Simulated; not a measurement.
# Relaxing W2O3

The calculation used DFT PBE, scalar-relativistic, plane waves, PAW. Cutoff 420 eV, Γ-centred k mesh, Gaussian smearing, no spin polarisation in the final step.

A relaxed cell is given with its space group left out.

```yaml
crystal:
  lattice:
    - [3.29088, 0.00000, 0.00000]
    - [-1.64544, 2.84999, 0.00000]
    - [0.00000, 0.00000, 6.74401]
  atoms:
    - { symbol: W, position: [0.33333, 0.66667, 0.14975] }
    - { symbol: W, position: [0.66667, 0.33333, 0.85025] }
    - { symbol: O, position: [0.00000, 0.00000, 0.00000] }
    - { symbol: O, position: [0.33333, 0.66667, 0.71709] }
    - { symbol: O, position: [0.66667, 0.33333, 0.28291] }
```

The zero of energy is the elements' standard structures at the same level (O₂ as a molecule); no fitted shifts are applied.

Problem. What space group does it have?

Solution. P-3m1 (No. 164). Conventional cell: a = 3.291 Å, c = 6.744 Å. W is coordinated by 6 O at 2.10–2.15 Å; around O on Wyckoff site a (1 atom of the primitive cell) lie 6 W at 2.15 Å; around O on Wyckoff site d (2 atoms of the primitive cell) lie 3 W at 2.10 Å.

Problem. What is its formation energy per atom?

Solution. -1.036 eV/atom.

Problem. Is it a metal?

Solution. No, the gap on the 12×12×4 mesh is 1.00 eV.

The final run used a 12×12×4 mesh on its 5-atom cell and 0.02 eV smearing. Weakly bound directions are ill-defined at this level, which has no dispersion term. Spin–orbit coupling is left out. The cell came from a trial start, so W2O3 may not exist in this structure.

Cost: 3 runs of about 2.8 core-minutes in all, on AMD EPYC 7R43 (Zen 3) (shared hosts).